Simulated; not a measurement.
Coupled-cluster diagnostics for Al2N⁺ (the lowest singlet isomer of a short search).

Geometry of the singlet (PBE0-D4/def2-TZVP):

Cartesian coordinates in Å:
```
Al -0.805 -1.031 -1.087
Al 0.805 1.031 1.086
N 0.000 -0.001 0.001
```

Correlated methods freeze 11 core orbitals. At PBE0-D4/def2-TZVP a broken-symmetry singlet of charge 1 lies 0.13 eV below the triplet, each at its own geometry. At PBE0-D4/def2-TZVP a broken-symmetry singlet of charge 1 lies 3.72 eV below the quintet, each at its own geometry. The structure comes from a short search, and lower isomers may exist.

Geometry of the charge 1 triplet (PBE0-D4/def2-TZVP):

```xyz
3

Al    1.2203    0.4367    0.9271
Al   -0.8850   -0.6105   -1.1763
N    -0.3353    0.1737    0.2492
```

Geometry of the charge 1 quintet (PBE0-D4/def2-TZVP):

Cartesian coordinates in Å:
```
Al -0.863 0.833 -1.325
Al 0.862 -0.834 1.326
N 0.001 0.001 0.000
```

Question: Estimate the CCSD(T) correlation energy, the shares of MP2 and (T), T1 and the reference's ⟨S²⟩ for: charge 1, singlet, own geometry in def2-TZVPP; charge 1, triplet, own geometry in def2-TZVPP; charge 1, quintet, own geometry in def2-TZVPP; and the rough time on 4 threads of Intel Xeon on a shared host.

Answer: 
| state | basis | correlation (eV) | MP2 share (%) | (T) share (%) | T1 | ⟨S²⟩ (pure) | wall time | remarks |
| --- | --- | --- | --- | --- | --- | --- | --- | --- |
| charge 1, singlet, own geometry | def2-TZVPP | -10.365 | 92.3 | 8.5 | 0.040 | 0.00 (0.00) | 9.6 s | flagged by the program, large T1, restricted SCF unstable |
| charge 1, triplet, own geometry | def2-TZVPP | -8.118 | 91.7 | 5.8 | 0.038 | 2.09 (2.00) | 6.5 s | – |
| charge 1, quintet, own geometry | def2-TZVPP | -6.736 | 86.0 | 5.2 | 0.100 | 6.02 (6.00) | 23 s | large T1 |
Customary marks for T1 are 0.02 (closed shells), 0.045 (open shells) and about 0.05 (3d metals). T1 exceeds 0.02 in 3 of 3 rows and 0.045 in 1; the higher it lies, the less the single-reference result can be trusted.
